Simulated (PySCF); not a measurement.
C2H6S, charge -1, doublet, at the geometry of the source list (a state made from the parent by changing its charge; the spin is typed, not shown lowest) (in this run its highest filled SCF level lies above zero, so its values depend strongly on the basis, on diffuse functions most of all); DF-CCSD/STO-3G (PySCF).

The PySCF input:
```python
from pyscf import gto, scf, cc

mol = gto.Mole()
mol.atom = '''
    C     1.28920000    0.41960000    0.22650000
    S     0.02880000    0.52940000   -1.07260000
    C    -1.28860000   -0.40750000   -0.25100000
    H     1.53640000   -0.62310000    0.40600000
    H     2.16240000    0.95180000   -0.13410000
    H     0.91720000    0.88640000    1.13440000
    H    -0.94620000   -1.41970000   -0.05390000
    H    -2.13390000   -0.42670000   -0.92980000
    H    -1.56550000    0.08980000    0.67460000
'''
mol.basis = 'sto-3g'
mol.charge = -1
mol.spin = 1
mol.verbose = 4
mol.build()

mf = scf.UHF(mol)
mf = mf.density_fit(auxbasis='def2-universal-jkfit')
mf.kernel()

mycc = cc.CCSD(mf)
mycc.kernel()
print('E(CCSD) = %.10f' % mycc.e_tot)
```

Predict the main parts of the log of this PySCF run.


```
PySCF version 2.14.0

[INPUT] verbose = 4
[INPUT] num. atoms = 9
[INPUT] num. electrons = 35
[INPUT] charge = -1
[INPUT] spin (= nelec alpha-beta = 2S) = 1
[INPUT] symmetry False subgroup None
[INPUT] Mole.unit = angstrom
[INPUT] Symbol           X                Y                Z      unit          X                Y                Z       unit  Magmom
[INPUT]  1 C      1.289200000000   0.419600000000   0.226500000000 AA    2.436234919789   0.792929081867   0.428022967214 Bohr   0.0
[INPUT]  2 S      0.028800000000   0.529400000000  -1.072600000000 AA    0.054424112387   1.000421010345  -2.026920241208 Bohr   0.0
[INPUT]  3 C     -1.288600000000  -0.407500000000  -0.251000000000 AA   -2.435101084115  -0.770063395760  -0.474321257266 Bohr   0.0
[INPUT]  4 H      1.536400000000  -0.623100000000   0.406000000000 AA    2.903375217782  -1.177488348216   0.767228806573 Bohr   0.0
[INPUT]  5 H      2.162400000000   0.951800000000  -0.134100000000 AA    4.086343771759   1.798641325361  -0.253412273304 Bohr   0.0
[INPUT]  6 H      0.917200000000   0.886400000000   1.134400000000 AA    1.733256801451   1.675053236814   2.143705315707 Bohr   0.0
[INPUT]  7 H     -0.946200000000  -1.419700000000  -0.053900000000 AA   -1.788058859063  -2.682844179045  -0.101856238114 Bohr   0.0
[INPUT]  8 H     -2.133900000000  -0.426700000000  -0.929800000000 AA   -4.032486577209  -0.806346137352  -1.757067350621 Bohr   0.0
[INPUT]  9 H     -1.565500000000   0.089800000000   0.674600000000 AA   -2.958366248007   0.169697405986   1.274809243632 Bohr   0.0

nuclear repulsion = 110.978209924772
number of shells = 17
number of NR pGTOs = 75
number of NR cGTOs = 25
basis = sto-3g
ecp = {}

******** <class 'pyscf.df.df_jk.DFUHF'> ********
method = DFUHF
initial guess = minao
damping factor = 0
level_shift factor = 0
DIIS = <class 'pyscf.scf.diis.CDIIS'>
diis_start_cycle = 1
diis_space = 8
diis_damp = 0
SCF conv_tol = 1e-09
SCF conv_tol_grad = None
SCF max_cycles = 50
direct_scf = False
number electrons alpha = 18  beta = 17
Set gradient conv threshold to 3.16228e-05
******** <class 'pyscf.df.df.DF'> ********
auxbasis = def2-universal-jkfit
init E= -471.397318607297

cycle= 1 E= -470.97459142204  delta_E= 0.423  |g|= 0.271  |ddm|= 2.89
cycle= 2 E= -471.053804567101  delta_E= -0.0792  |g|= 0.0552  |ddm|= 0.567
cycle= 3 E= -471.057833873764  delta_E= -0.00403  |g|= 0.0133  |ddm|= 0.157
cycle= 4 E= -471.058166287435  delta_E= -0.000332  |g|= 0.00476  |ddm|= 0.0613
cycle= 5 E= -471.0582153873  delta_E= -4.91e-05  |g|= 0.00246  |ddm|= 0.0221
cycle= 6 E= -471.058230385227  delta_E= -1.5e-05  |g|= 0.000819  |ddm|= 0.0128
cycle= 7 E= -471.058231864756  delta_E= -1.48e-06  |g|= 0.000206  |ddm|= 0.00385
cycle= 8 E= -471.058231950308  delta_E= -8.56e-08  |g|= 4.56e-05  |ddm|= 0.00116
cycle= 9 E= -471.058231954455  delta_E= -4.15e-09  |g|= 9.05e-06  |ddm|= 0.000265
cycle= 10 E= -471.058231954603  delta_E= -1.48e-10  |g|= 3.04e-06  |ddm|= 3.74e-05
Extra cycle  E= -471.058231954617  delta_E= -1.43e-11  |g|= 1.85e-06  |ddm|= 9.37e-06
converged SCF energy = -471.058231954617  <S^2> = 0.77093038  2S+1 = 2.020822

******** <class 'pyscf.cc.dfuccsd.UCCSD'> ********
CC2 = 0
CCSD nocc = (np.int64(18), np.int64(17)), nmo = (25, 25)
max_cycle = 50
direct = 0
conv_tol = 1e-07
conv_tol_normt = 1e-06
diis_space = 6
diis_start_cycle = 0
diis_start_energy_diff = 1e+09
Init t2, MP2 energy = -0.119538086529687
Init E_corr(UCCSD) = -0.119538086533804
cycle = 1  E_corr(UCCSD) = -0.147227102856655  dE = -0.0276890163  norm(t1,t2) = 0.0665914
cycle = 2  E_corr(UCCSD) = -0.1563675511217  dE = -0.00914044827  norm(t1,t2) = 0.0286312
cycle = 3  E_corr(UCCSD) = -0.162815553032341  dE = -0.00644800191  norm(t1,t2) = 0.0143075
cycle = 4  E_corr(UCCSD) = -0.162715120016226  dE = 0.000100433016  norm(t1,t2) = 0.00342181
cycle = 5  E_corr(UCCSD) = -0.162716971377632  dE = -1.85136141e-06  norm(t1,t2) = 0.000787613
cycle = 6  E_corr(UCCSD) = -0.162717194945918  dE = -2.23568286e-07  norm(t1,t2) = 0.000301608
cycle = 7  E_corr(UCCSD) = -0.162712793905584  dE = 4.40104033e-06  norm(t1,t2) = 9.33037e-05
cycle = 8  E_corr(UCCSD) = -0.162714300282086  dE = -1.5063765e-06  norm(t1,t2) = 2.87375e-05
cycle = 9  E_corr(UCCSD) = -0.162714707831169  dE = -4.07549083e-07  norm(t1,t2) = 1.10598e-05
cycle = 10  E_corr(UCCSD) = -0.16271464962451  dE = 5.82066584e-08  norm(t1,t2) = 4.10471e-06
cycle = 11  E_corr(UCCSD) = -0.162714450586425  dE = 1.99038086e-07  norm(t1,t2) = 1.66602e-06
cycle = 12  E_corr(UCCSD) = -0.162714371002115  dE = 7.958431e-08  norm(t1,t2) = 8.98223e-07
UCCSD converged
E(UCCSD) = -471.2209463256196  E_corr = -0.1627143710021148
E(CCSD) = -471.2209463256
```
